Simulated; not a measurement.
LuBrO:
```xyz
6
Lattice="3.7576 0.0000 0.0000 0.0000 3.7576 0.0000 0.0000 0.0000 8.2916" Properties=species:S:1:pos:R:3 pbc="T T T"
Lu     0.0000     1.8788     3.0288
Lu     1.8788     0.0000     5.2627
Br     1.8788     0.0000     1.3875
Br     0.0000     1.8788     6.9040
O      0.0000     0.0000     4.1458
O      1.8788     1.8788     4.1458
```

This is the PBE+D3(BJ)-relaxed structure. x, y and z are the axes in which the lattice vectors are written.

### Question
All from DFT-PBE+D3(BJ) with PAW potentials, unless another level is named. Predict the Debye temperature from the elastic constants.

### Answer
229 K.

### Question
And the elastic constants (relaxed ions, GPa)?

### Answer
C11 = 149, C12 = 39.9, C13 = 16.0, C33 = 28.0, C44 = 14.5, C66 = 52.1.

Space group P4/nmm. A phase with this formula and space group has been measured at room temperature (as given in COD 2214421: Acta Crystallographica Section E 63, i156 (2007)). The cell was relaxed with PBE+D3(BJ) under the symmetry of its start; of distortions, only those at the zone centre were tested. Spin–orbit coupling is left out wherever it is not named.

Potentials: the later of the program's two PAW sets.
